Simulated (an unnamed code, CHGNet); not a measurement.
**Chalcopyrite AgInS2: properties by level of theory**

```csv
level (code),lattice constant a (Å),lattice parameter c (Å)
CHGNet 0.3.0,5.899,11.610
CHGNet-r²SCAN,5.915,11.284
PBE (unnamed code),5.925,11.507
PBEsol (unnamed code),5.802,11.339
```

Caveats: the relaxation could not lower the start's symmetry, so the cell can be a saddle point above a distorted one (CHGNet 0.3.0, CHGNet-r²SCAN, PBE). The unnamed code's density-functional and Hartree–Fock values are scalar-relativistic unless marked +SOC, with PAW data made under PBE.

Static lattice: no zero-point or thermal effects.

The unnamed code is a quantum-chemistry and plane-wave program.
